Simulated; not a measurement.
# BClH4Si: vertical spin-state energies in Python

Which spin state of BClH4Si lies lowest at this geometry? Wanted for BClH4Si: vertical spin-state energies. SMILES: [SiH3]BCl.

Computed with an electronic-structure code, driven from Python. Level of theory: B3LYP/6-31G*.

**1. The system**

Bond lengths: Si1–B2 1.978 Å, B2–Cl3 1.696 Å, Si1–H4 1.470 Å, Si1–H5 1.469 Å, Si1–H6 1.468 Å, B2–H7 1.178 Å. Angles: Si1–B2–Cl3 120.2°, Si1–B2–H7 124.2°, Cl3–B2–H7 115.5°, B2–Si1–H4 112.4°, B2–Si1–H5 112.6°, B2–Si1–H6 113.6°, H4–Si1–H5 105.8°, H4–Si1–H6 105.8°, H5–Si1–H6 105.9°.

No structure file is read: the coordinates are typed or built in the script.

**2. The script**

Contents of spin.py:

```python
# -*- coding: utf-8 -*-
'''Vertical spin-state energies of BClH4Si.'''

import dft as az
from ase import Atoms

atoms = Atoms(['Si', 'B', 'Cl', 'H', 'H', 'H', 'H'], positions=[
    [-0.61317, 0.47656, -0.27237],
    [0.86071, -0.57118, 0.5298],
    [1.55591, -1.86025, -0.32512],
    [-1.79858, -0.34572, -0.55233],
    [-0.23821, 1.08915, -1.55406],
    [-1.08129, 1.57801, 0.57698],
    [1.31462, -0.36656, 1.5971],
])
bclh4si = az.Crystal.molecule_from_ase(atoms)

model = bclh4si.calculation().basis(gaussian='6-31G*').functional('B3LYP')
found = {}
for unpaired in [0, 2]:
    report = model.spin('collinear', total=unpaired).run(threads=1, backend='cpu').report
    s = unpaired / 2
    found[unpaired] = report['free_energy_ev']
    print(f'2S+1 = {unpaired + 1}: E = {found[unpaired]:.5f} eV, <S^2> = {abs(report["mean_field"]["state"]["spin_squared"]):.3f} (pure state {s * (s + 1):.2f})')
lowest = min(found, key=found.get)
for unpaired, e in found.items():
    print(f'multiplicity {unpaired + 1}: {(e - found[lowest]):.3f} eV above the lowest')
```

**3. The input behind the calls**

The package turns the script's settings into the engine's input (first run):

```yaml
crystal:
  periodic: [false, false, false]
  atoms:
    - { symbol: Si, position_ang: [-0.61317, 0.47656, -0.27237] }
    - { symbol: B, position_ang: [0.86071, -0.57118, 0.5298] }
    - { symbol: Cl, position_ang: [1.55591, -1.86025, -0.32512] }
    - { symbol: H, position_ang: [-1.79858, -0.34572, -0.55233] }
    - { symbol: H, position_ang: [-0.23821, 1.08915, -1.55406] }
    - { symbol: H, position_ang: [-1.08129, 1.57801, 0.57698] }
    - { symbol: H, position_ang: [1.31462, -0.36656, 1.5971] }
basis:
  gaussian:
    orbitals: "6-31G*"
hamiltonian:
  xc: b3lyp
magnetization:
  spin_polarized: true
  initial_magnetization: 0.0
```

**4. Running it**

Command:

```bash
$ python spin.py
```

The log of the run:

```text
2S+1 = 1: E = -21142.03221 eV, <S^2> = 0.000 (pure state 0.00)
2S+1 = 3: E = -21138.48152 eV, <S^2> = 2.004 (pure state 2.00)
multiplicity 1: 0.000 eV above the lowest
multiplicity 3: 3.551 eV above the lowest
```

Wall time 4.6 s (1 thread of Arm Neoverse V2, shared host); peak memory 0.22 GiB.

**5. What changed from run to run**

The engine's inputs for the other runs:

Run 2, against run 1:

```diff
@@ -18 +18 @@
-  initial_magnetization: 0.0
+  initial_magnetization: 2.0
```

**6. What each run gave**

From the records of these 2 runs:

```csv
run,2S+1,energy from run 1 (eV),<S²>,SCF cycles,CPU time (s)
1,1,0.0000,0.00,15,2
2,3,3.5507,2.00,18,2.2
```

**7. What came out**

| quantity | value |
| --- | --- |
| runs compared | 2 |
| lowest | run 1 (2S+1 = 1) |
| next above it by | 3.551 eV |

What this shows: In order: multiplicity 1 (+0.00 eV) and multiplicity 3 (+3.55 eV), all at the one geometry. The geometry is a force-field or estimated start, not a minimum of this method, and the basis set is short of its limit. All parts are taken at fixed geometry, without zero-point energy. b3lyp holds the VWN-RPA fit, as in Gaussian; the form of ORCA and Turbomole is b3lyp5.
